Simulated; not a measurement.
System: wurtzite ZnSe (metastable phase). Method: BLYP (plane waves, PAW).

Run with plane-wave cutoff 520 eV, 12×12×6 k mesh (along the axes of the cell as run), Fermi–Dirac smearing 0.01 eV, scalar-relativistic PAW data made under PBE.

Shape and atoms are relaxed at each volume.

Pressure at four volumes; x = ln(V/24.983 Å³). One pressure is withheld.

| V (Å³/atom) | x | P (GPa) |
|---|---|---|
| 23.984 | -0.0408 | 2.15 |
| 24.983 | 0.0000 | 0.00 |
| 25.483 | 0.0198 | -0.91 |
| 25.982 | 0.0392 | ? |

**Question.** Pass a parabola P(x) through the three rows shown, estimate the bulk modulus and its pressure derivative near zero pressure, and predict the withheld pressure.

**Answer.** Slopes between the rows: (0.00 − (2.15))/(0.0000 − (-0.0408)) = -52.70 and (-0.91 − (0.00))/(0.0198 − (0.0000)) = -45.96 GPa. Their difference over the span 0.0606 is c = 6.74/0.0606 = 111.2 GPa, so P(x) = 2.15 + (-52.70)(x − (-0.0408)) + 111.2 (x − (-0.0408))(x − (0.0000)). At the middle row B = −dP/dx = −[-52.70 + 111.2 × 0.0408] = 48.2 GPa, and B′ = dB/dP = 2c/B = 4.6. At x = 0.0392 the parabola gives -1.72 GPa; the run gives -1.72 GPa. The Birch–Murnaghan fit to the energies at all volumes has B0 = 48.0 GPa and B′ = 4.6.

Note: the cell is over a tenth larger than the published one: the level's own overestimate first of all, though another phase or state, or a fault of the published cell, is possible; the bulk modulus comes from volumes at which shape and atoms were relaxed.
